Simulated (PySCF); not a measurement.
## Core-level binding energies of `N#CCP`

Species: C2H4NP.
Bonds: N1–C2 (triple), C2–C3, C3–P4. Hydrogens: H5, H6 on C3; H7, H8 on P4.

Computed, not measured: PySCF 2.14.0, delta-SCF UKS SCAN, pcX-2 on the ionised atom, pcseg-1 elsewhere, spin-free X2C. Each binding energy is the total energy of the core-ionised species, with the hole localised on one atom, minus that of the ground state; both are solved self-consistently, so orbital relaxation is included.

Question: Give the core binding energies atom by atom.

Answer: 
```csv
atom(s),bonded to,level,binding energy (eV),2p1/2 (eV),above the level's lowest (eV),count
N1,C (triple bond),N 1s,405.03,–,0.00,1
C2,N (triple bond) and C,C 1s,292.39,–,0.00,1
C3,"C, 2 H and P",C 1s,292.49,–,+0.10,1
P4,C and 2 H,P 2p3/2,137.40,138.30,0.00,1
P4,C and 2 H,P 1s,2150.98,–,0.00,1
```

The 2 C 1s values lie within 0.10 eV of each other; Gaussian lines of 0.5 eV full width would blend them into one maximum.

Question: Which effective nuclear charge Zeff reproduces each element's mean 1s value in the hydrogen-like formula E = 13.606 eV × Zeff²?

Answer: C (Z = 6): mean 292.4 eV, Zeff = 4.64, Z − Zeff = 1.36; N (Z = 7): mean 405.0 eV, Zeff = 5.46, Z − Zeff = 1.54; P (Z = 15): mean 2151.0 eV, Zeff = 12.57, Z − Zeff = 2.43. Means run over the listed sites, weighted by atom count.

For 2p shells one spin-free hole was relaxed; a mean-field spin–orbit operator and the ground-state splitting of the three 2p orbitals were then diagonalised within the shell. The shell's mean is (2 × 2p3/2 + 2p1/2)/3, and the degeneracies 2j + 1 give areas of 2:1. 2p1/2 minus 2p3/2 (ligand field included): P 0.89 eV. Isolated species at its PBE0-D3(BJ)/def2-SVP geometry (one conformer only).

Conformer computed: `[N:1]#[C:2][CH2:3][PH2:4]`: H–P4–C3–C2 -47°, H–P4–C3–C2 47°.

The PySCF run behind this (8 atoms in its input) took 14 s of wall time on one thread of Intel Xeon Platinum 8488C, with a peak memory of 0.42 GiB. The host was shared with other jobs.
